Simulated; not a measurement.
We consider cubic perovskite CsSnBr3, described by PBE0 (PAW).

Input file:

Input:
```yaml
crystal:
  lattice:
    - [5.8705335719, 0.0, 0.0]
    - [0.0, 5.8705335719, 0.0]
    - [0.0, 0.0, 5.8705335719]
  atoms:
    - { symbol: Cs, position: [0.0, 0.0, 0.0] }
    - { symbol: Sn, position: [0.5, 0.5, 0.5] }
    - { symbol: Br, position: [0.5, 0.0, 0.5] }
    - { symbol: Br, position: [0.0, 0.5, 0.5] }
    - { symbol: Br, position: [0.5, 0.5, 0.0] }
basis:
  ecutwfc: 460
  ecutrho_ratio: 4
  xc_grid: 2
kpoints:
  mp_grid: { grid: [4, 4, 4] }
hamiltonian:
  xc: pbe0
  dispersion: none
  pseudopotentials: { kind: paw }
scf:
  occupations: { method: fermi_dirac, width: 0.01 }
  convergence: { dr2_threshold: 0.0000000005 }
output:
  forces: true
  stress: true
  eigenvalues: true
```

The run printed, among other lines:

```
WARN output.stress: scf.exx.energy_threshold = 1e-6 eV is looser than the 5e-8 eV advised for a stress under a hybrid functional (1e-8 eV for each atom of the …
Crystal: 5 atoms, lattice volume = 202.317 Å³
Basis set: ecut = 460 eV, 4553 PW (Γ), exchange–correlation on 90×90×90 points (8 copies of the dense FFT grid, shifted against one another)
Bands: 27, of which v1, the nominal top of the filled ones, is band 22 counted from 1 (21 counted from 0)
Symmetry: 48 space group operations
Space group: Pm-3m (ITA 221), of the structure as read, at distance tolerance 5.9e-5 Å
k-points: 10 of 64
Functional: x = pbe(κ = 0.804, μ = 0.2195149727645171), c = pbe(β = 0.06672455060314922), warm-up for x = 0.75 pbe(κ = 0.804, μ = 0.2195149727645171) + 0.25 exact, c = pbe(β = 0.06672455060314922)
SCF iter   1: F=—  HF=-20050.678350 eV  |F-HF|=—  |Δ(HF+E_count)|=         —  Δρ=1.17e-3  dr2=5.27e-3
SCF iter   2: F=—  HF=-20050.678840 eV  |F-HF|=—  |Δ(HF+E_count)|=   4.91e-4  Δρ=5.04e-4  dr2=5.30e-4
  ...
Crystal: 5 atoms, lattice volume = 202.317 Å³
Initial density: handed on by an earlier stage of this run
Functional: x = 0.75 pbe(κ = 0.804, μ = 0.2195149727645171) + 0.25 exact, c = pbe(β = 0.06672455060314922)
Crystal: 5 atoms, lattice volume = 202.317 Å³
SCF iter   4: F=—  HF=-20063.400064 eV  |F-HF|=—  |Δ(HF+E_count)|=   8.36e-8  Δρ=7.32e-7  dr2=1.44e-9
SCF iter   5: F=-20063.400064 eV  HF=-20063.400064 eV  |F-HF|=6.18e-11  |Δ(HF+E_count)|=  2.29e-10  Δρ=2.42e-7  dr2=1.74e-10
SCF 3 converged in 5 iterations: F = -20063.400064 eV  dr2 = 1.74e-10
Free energy (F): -20063.400064 eV
Internal energy: -20063.400064 eV  (E = F + TS)
E sigma→0 (E₀):  -20063.400064 eV
Fermi energy:    4.554641 eV
--- Stress (GPa, compression-positive) ---
        0.021932       0.000000       0.000000
        0.000000       0.021932       0.000000
       -0.000000       0.000000       0.021932
  P = ⅓ Tr σ = 0.0219 GPa (0.219 kbar)
```

The PAW data were made under PBE.

Note: this is a single point on the ideal cubic cell, where symmetry makes the forces vanish, so the cell can be a saddle point above a distorted one.

The program is a quantum-chemistry and plane-wave code.
